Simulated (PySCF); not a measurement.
Gas-phase reaction: 2 C2H6 + 3 CH3COOH ⇌ 2 CH3OH + 4 CH3CHO (ethanal)

Computed with PySCF and rigid-rotor harmonic-oscillator thermochemistry at 1 bar. The comparison is the NASA 1993 polynomial table, which mixes measured and estimated data. † marks an energy on the PBE0/def2-TZVP geometry and frequencies; other levels use their own. MP2 freezes the core. 6-31G* has spherical d functions here. All species are closed-shell singlets. B3LYP is the form with VWN-RPA correlation. MP2 isn't extrapolated to the basis-set limit; its ΔH°(298 K) is 438.9 kJ in def2-SVP and 414.0 kJ in def2-TZVPP. The harmonic model lacks anharmonicity and excited electronic states, which grow with temperature; levels with a mode under 35 cm⁻¹ are left out. Internal rotation in C2H6, CH3COOH, CH3OH, CH3CHO (ethanal) is treated as a harmonic vibration of one conformer, which makes the entropy rough.

| level | ΔH°(298 K), kJ | minus table | ΔG°(1400 K), kJ |
|---|---|---|---|
| table | 397.8 | - | 93.1 |
| B3LYP/6-31G* | 393.1 | -4.7 | 112.4 |
| B3LYP/def2-TZVP† | 374.9 | -22.9 | 93.6 |
| HF/6-31G* | 388.0 | -9.8 | 92.1 |
| M06-2X/def2-TZVP† | 407.9 | 10.1 | 126.5 |
| MP2/def2-TZVPP† | 414.0 | 16.2 | 132.7 |
| PBE0/def2-SVP† | 454.1 | 56.3 | 172.7 |
| PBE0/def2-TZVP | 418.8 | 21.0 | 137.4 |
| r2SCAN/def2-TZVP† | 428.4 | 30.6 | 147.1 |
| ωB97X-V/def2-TZVP† | 410.5 | 12.7 | 129.2 |
